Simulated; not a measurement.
Reading a saddle point

A first-order saddle point of CH₇AlO, closed shell, PBE0-D4/def2-TZVP, with one imaginary mode of 1237i cm⁻¹:

```
10
angstrom
Al -0.7475 0.4799 -0.6240
O 1.0462 1.0225 -0.7607
H -1.1436 -0.4370 -1.8598
H -1.7008 1.5965 -0.0344
H 0.8868 0.1788 0.0635
C 0.0659 -0.6821 0.9522
H 1.5696 0.7276 -1.5110
H 0.7512 -1.5301 0.8669
H 0.2041 -0.2059 1.9248
H -0.9319 -1.1503 0.9828
```

Program: an electronic-structure code. Basis: def2-TZVPP and def2-QZVPP. Cores are frozen in the correlated methods. Extrapolation: Hartree–Fock as exp(−7.88 √X), correlation as X^−2.97.

Question: Which contacts change along the imaginary mode, and what lies on either side? (Judge from chemistry; the calculation decides.)

Answer: Computed: The step is AlH₃O ([OH][AlH2]) + CH₄ → CH₅Al ([CH3][AlH2]) + H₂O (still joined by a long Al–O bond), with the molecules in contact on both sides. Shortening one way: Al1–C6, O2–H5; lengthening the same way: Al1–O2, H5–C6.
```csv
pair,one side (Å),saddle (Å),other side (Å)
Al1–C6,2.95,2.12,1.97
O2–H5,2.70,1.19,0.96
Al1–O2,1.70,1.88,2.04
H5–C6,1.09,1.48,2.88
```

Question: Which side is lower, and how far does the saddle lie above each? (Judge from chemistry; the value comes from the calculation.)

Answer: By the calculation: The side with Al1–O2, H5–C6 short is lower by 17.99 kcal/mol; the saddle lies 36.09 kcal/mol above it and 18.10 kcal/mol above the other (CCSD(T) at an estimated basis limit (MP2 extrapolated from triple and quadruple zeta, plus CCSD(T) − MP2 in triple zeta); electronic energies).

T1 diagnostic: at most 0.011.

Labels in which every atom is bracketed show which atoms are joined, not bond orders.

For scale, one of the runs: CCSD(T)/def2-TZVPP, 202 basis functions, launched by `dft run in.yaml --threads 2 --pin off --events-out ev --progress --plain --max-ram 4352MiB`. Hardware: 2 CPU threads of an Arm Neoverse V1, shared host. Wall time 48 s; peak host memory 2.5 GiB.
